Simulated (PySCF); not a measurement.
Gas-phase reaction: 2 CH₃OCH₃ + 2 CO₂ ⇌ 3 CH₃COOH

Energies from PySCF, thermal terms from the rigid-rotor harmonic-oscillator model, ideal gas at 1 bar. The comparison is the NASA 1993 polynomial table, which mixes measured and estimated data. † marks an energy on the PBE0/def2-TZVP geometry and frequencies. All species are closed-shell singlets. B3LYP is the form with VWN-RPA correlation.

Levels: a) PBE/def2-TZVP†; b) BLYP/def2-TZVP†; c) B3LYP/def2-TZVP†; d) ωB97M-V/def2-TZVP†.

Order the levels by the distance of their ΔH°(298 K) from the table for this reaction, closest first.

d (+2 kJ), a (+20 kJ), c (+38 kJ), b (+60 kJ)

The table gives -142 kJ. The order holds for this reaction alone, and for the 1993 entries, some of which have been revised since.
